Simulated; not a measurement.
# Molecular dynamics of BH₃O₂

Input:

```yaml
crystal:
  periodic: [false, false, false]
  atoms:
    - { symbol: B, position_ang: [-0.088459, -0.107243, -0.085741] }
    - { symbol: O, position_ang: [0.052351, -0.31814, 1.243414] }
    - { symbol: H, position_ang: [-0.736321, -0.14704, 1.749175] }
    - { symbol: O, position_ang: [0.957639, -0.315735, -0.903262] }
    - { symbol: H, position_ang: [1.738742, -0.608279, -0.43564] }
    - { symbol: H, position_ang: [-1.121952, 0.263137, -0.570747] }
basis:
  gaussian: { orbitals: def2-SVP }
hamiltonian:
  xc: { name: BHLYP }
md:
  timestep: 1.0
  n_steps: 250
  ensemble: nvt_langevin
  temperature: 1500.0
  initial_velocities: maxwell_boltzmann
  seed: 815422
  friction: 0.001
  temperature_schedule:
    - { n_steps: 62, end_temperature: 1500.0 }
    - { n_steps: 188, end_temperature: 4500.0 }
```

Command:

```bash
$ dft run input.yaml --threads 1 --pin off --max-ram 2048MiB --backend cpu --events-out ev --progress --plain --runs-dir out
```

It starts from a relaxed structure.

Output, in part (one step line in 5, the closing report, with atoms numbered from 0):

```
md step     0: t =     0.00 fs  T =  1250.0 K (target 1500.0 K)  F+E_penalty+E_count = -4815.97618887 eV  E_kin = 0.969450 eV  (22 SCF iters)
md step     5: t =     5.00 fs  T =   619.4 K (target 1500.0 K)  F+E_penalty+E_count = -4815.47552661 eV  E_kin = 0.480405 eV  (24 SCF iters)
md step    10: t =    10.00 fs  T =   357.6 K (target 1500.0 K)  F+E_penalty+E_count = -4815.24417840 eV  E_kin = 0.277316 eV  (24 SCF iters)
md step    15: t =    15.00 fs  T =   762.2 K (target 1500.0 K)  F+E_penalty+E_count = -4815.61292873 eV  E_kin = 0.591105 eV  (24 SCF iters)
md step    20: t =    20.00 fs  T =   669.6 K (target 1500.0 K)  F+E_penalty+E_count = -4815.62168901 eV  E_kin = 0.519348 eV  (24 SCF iters)
md step    25: t =    25.00 fs  T =   504.1 K (target 1500.0 K)  F+E_penalty+E_count = -4815.51150250 eV  E_kin = 0.390936 eV  (25 SCF iters)
md step    30: t =    30.00 fs  T =   705.6 K (target 1500.0 K)  F+E_penalty+E_count = -4815.67598206 eV  E_kin = 0.547257 eV  (24 SCF iters)
md step    35: t =    35.00 fs  T =   626.0 K (target 1500.0 K)  F+E_penalty+E_count = -4815.60041304 eV  E_kin = 0.485480 eV  (24 SCF iters)
md step    40: t =    40.00 fs  T =   529.6 K (target 1500.0 K)  F+E_penalty+E_count = -4815.55144695 eV  E_kin = 0.410711 eV  (24 SCF iters)
md step    45: t =    45.00 fs  T =   816.4 K (target 1500.0 K)  F+E_penalty+E_count = -4815.73826381 eV  E_kin = 0.633147 eV  (24 SCF iters)
md step    50: t =    50.00 fs  T =   642.3 K (target 1500.0 K)  F+E_penalty+E_count = -4815.61259098 eV  E_kin = 0.498143 eV  (25 SCF iters)
md step    55: t =    55.00 fs  T =   465.4 K (target 1500.0 K)  F+E_penalty+E_count = -4815.48985729 eV  E_kin = 0.360971 eV  (24 SCF iters)
md step    60: t =    60.00 fs  T =   632.8 K (target 1500.0 K)  F+E_penalty+E_count = -4815.64466903 eV  E_kin = 0.490750 eV  (24 SCF iters)
md step    65: t =    65.00 fs  T =   762.0 K (target 1539.9 K)  F+E_penalty+E_count = -4815.69175149 eV  E_kin = 0.591011 eV  (24 SCF iters)
md step    70: t =    70.00 fs  T =   771.5 K (target 1619.7 K)  F+E_penalty+E_count = -4815.68595926 eV  E_kin = 0.598356 eV  (23 SCF iters)
md step    75: t =    75.00 fs  T =   562.0 K (target 1699.5 K)  F+E_penalty+E_count = -4815.58965828 eV  E_kin = 0.435857 eV  (25 SCF iters)
md step    80: t =    80.00 fs  T =   561.2 K (target 1779.3 K)  F+E_penalty+E_count = -4815.58378709 eV  E_kin = 0.435220 eV  (24 SCF iters)
md step    85: t =    85.00 fs  T =   652.5 K (target 1859.0 K)  F+E_penalty+E_count = -4815.64488829 eV  E_kin = 0.506036 eV  (25 SCF iters)
md step    90: t =    90.00 fs  T =   368.4 K (target 1938.8 K)  F+E_penalty+E_count = -4815.42901837 eV  E_kin = 0.285720 eV  (23 SCF iters)
md step    95: t =    95.00 fs  T =   479.8 K (target 2018.6 K)  F+E_penalty+E_count = -4815.52794380 eV  E_kin = 0.372128 eV  (24 SCF iters)
md step   100: t =   100.00 fs  T =   787.1 K (target 2098.4 K)  F+E_penalty+E_count = -4815.77557341 eV  E_kin = 0.610432 eV  (24 SCF iters)
md step   105: t =   105.00 fs  T =   495.9 K (target 2178.2 K)  F+E_penalty+E_count = -4815.52017111 eV  E_kin = 0.384609 eV  (24 SCF iters)
md step   110: t =   110.00 fs  T =   456.6 K (target 2258.0 K)  F+E_penalty+E_count = -4815.56791691 eV  E_kin = 0.354136 eV  (24 SCF iters)
md step   115: t =   115.00 fs  T =   549.1 K (target 2337.8 K)  F+E_penalty+E_count = -4815.68730092 eV  E_kin = 0.425859 eV  (24 SCF iters)
md step   120: t =   120.00 fs  T =   383.2 K (target 2417.6 K)  F+E_penalty+E_count = -4815.55475943 eV  E_kin = 0.297203 eV  (24 SCF iters)
md step   125: t =   125.00 fs  T =   480.8 K (target 2497.3 K)  F+E_penalty+E_count = -4815.60872686 eV  E_kin = 0.372903 eV  (24 SCF iters)
md step   130: t =   130.00 fs  T =   687.6 K (target 2577.1 K)  F+E_penalty+E_count = -4815.70910453 eV  E_kin = 0.533290 eV  (24 SCF iters)
md step   135: t =   135.00 fs  T =   599.1 K (target 2656.9 K)  F+E_penalty+E_count = -4815.63699235 eV  E_kin = 0.464666 eV  (24 SCF iters)
md step   140: t =   140.00 fs  T =   391.4 K (target 2736.7 K)  F+E_penalty+E_count = -4815.48276614 eV  E_kin = 0.303573 eV  (24 SCF iters)
md step   145: t =   145.00 fs  T =   571.1 K (target 2816.5 K)  F+E_penalty+E_count = -4815.63817540 eV  E_kin = 0.442934 eV  (24 SCF iters)
md step   150: t =   150.00 fs  T =   657.4 K (target 2896.3 K)  F+E_penalty+E_count = -4815.65079323 eV  E_kin = 0.509882 eV  (24 SCF iters)
md step   155: t =   155.00 fs  T =   784.1 K (target 2976.1 K)  F+E_penalty+E_count = -4815.70643776 eV  E_kin = 0.608108 eV  (24 SCF iters)
md step   160: t =   160.00 fs  T =   388.5 K (target 3055.9 K)  F+E_penalty+E_count = -4815.44251827 eV  E_kin = 0.301344 eV  (24 SCF iters)
md step   165: t =   165.00 fs  T =   646.0 K (target 3135.6 K)  F+E_penalty+E_count = -4815.56957869 eV  E_kin = 0.501045 eV  (23 SCF iters)
md step   170: t =   170.00 fs  T =   720.8 K (target 3215.4 K)  F+E_penalty+E_count = -4815.60231650 eV  E_kin = 0.559062 eV  (24 SCF iters)
md step   175: t =   175.00 fs  T =   599.3 K (target 3295.2 K)  F+E_penalty+E_count = -4815.51269480 eV  E_kin = 0.464766 eV  (24 SCF iters)
md step   180: t =   180.00 fs  T =   710.8 K (target 3375.0 K)  F+E_penalty+E_count = -4815.56675010 eV  E_kin = 0.551232 eV  (24 SCF iters)
md step   185: t =   185.00 fs  T =   482.6 K (target 3454.8 K)  F+E_penalty+E_count = -4815.32923728 eV  E_kin = 0.374290 eV  (24 SCF iters)
md step   190: t =   190.00 fs  T =   821.5 K (target 3534.6 K)  F+E_penalty+E_count = -4815.66830960 eV  E_kin = 0.637158 eV  (24 SCF iters)
md step   195: t =   195.00 fs  T =   688.1 K (target 3614.4 K)  F+E_penalty+E_count = -4815.63829595 eV  E_kin = 0.533646 eV  (24 SCF iters)
md step   200: t =   200.00 fs  T =   551.7 K (target 3694.1 K)  F+E_penalty+E_count = -4815.52026690 eV  E_kin = 0.427861 eV  (24 SCF iters)
md step   205: t =   205.00 fs  T =   448.1 K (target 3773.9 K)  F+E_penalty+E_count = -4815.47543549 eV  E_kin = 0.347491 eV  (24 SCF iters)
md step   210: t =   210.00 fs  T =   565.2 K (target 3853.7 K)  F+E_penalty+E_count = -4815.55312406 eV  E_kin = 0.438327 eV  (24 SCF iters)
md step   215: t =   215.00 fs  T =   745.8 K (target 3933.5 K)  F+E_penalty+E_count = -4815.62693714 eV  E_kin = 0.578433 eV  (25 SCF iters)
md step   220: t =   220.00 fs  T =   378.4 K (target 4013.3 K)  F+E_penalty+E_count = -4815.50373526 eV  E_kin = 0.293449 eV  (24 SCF iters)
md step   225: t =   225.00 fs  T =   379.3 K (target 4093.1 K)  F+E_penalty+E_count = -4815.52375766 eV  E_kin = 0.294138 eV  (24 SCF iters)
md step   230: t =   230.00 fs  T =   354.6 K (target 4172.9 K)  F+E_penalty+E_count = -4815.60732963 eV  E_kin = 0.275004 eV  (24 SCF iters)
md step   235: t =   235.00 fs  T =   630.1 K (target 4252.7 K)  F+E_penalty+E_count = -4815.83479763 eV  E_kin = 0.488712 eV  (25 SCF iters)
md step   240: t =   240.00 fs  T =   571.1 K (target 4332.4 K)  F+E_penalty+E_count = -4815.72148933 eV  E_kin = 0.442897 eV  (24 SCF iters)
md step   245: t =   245.00 fs  T =   478.5 K (target 4412.2 K)  F+E_penalty+E_count = -4815.66944642 eV  E_kin = 0.371117 eV  (24 SCF iters)
md step   250: t =   250.00 fs  T =   345.9 K (target 4492.0 K)  F+E_penalty+E_count = -4815.47860815 eV  E_kin = 0.268253 eV  (23 SCF iters)
Total energy: -4815.47873209 eV, -176.9655793555 hartree
Atom 0 at     0.423396     0.410556     0.062092 Å, force     1.715157     1.775801     1.941545 eV/Å
Atom 1 at     1.355986     0.042988     1.070221 Å, force    -0.227178     1.085743    -1.313154 eV/Å
Atom 2 at     2.039835     0.703619     1.332310 Å, force    -1.598302    -0.855777    -0.447510 eV/Å
Atom 3 at    -0.083925    -0.486172    -0.761474 Å, force    -1.040925     2.621698    -0.964390 eV/Å
Atom 4 at    -0.080973    -1.381493    -0.612790 Å, force     0.522432    -2.908340     0.704249 eV/Å
Atom 5 at     0.062082     1.642890    -0.077953 Å, force     0.628818    -1.719125     0.079260 eV/Å
Dipole moment:     0.180080    -0.084796     0.092423 e Å
```

The run went to its last step. The schedule's set-point averaged 3503 K over the second half and the system 570 K, so it lags behind the ramp. A run of 0.25 ps of so small a system gives no equilibrium averages.

The same pairs are bonded in the first frame and the last. Pairs count as bonded within 1.25 times the sum of covalent radii (0.12 Å more for H–H).

Last frame:

```xyz
6
Properties=species:S:1:pos:R:3
B 0.423 0.411 0.062
O 1.356 0.043 1.070
H 2.040 0.704 1.332
O -0.084 -0.486 -0.761
H -0.081 -1.381 -0.613
H 0.062 1.643 -0.078
```

Run time: 2 min on 1 thread of AMD EPYC 9R45 96-Core Processor (Zen 5), with other jobs on the host, peak memory 0.12 GiB.
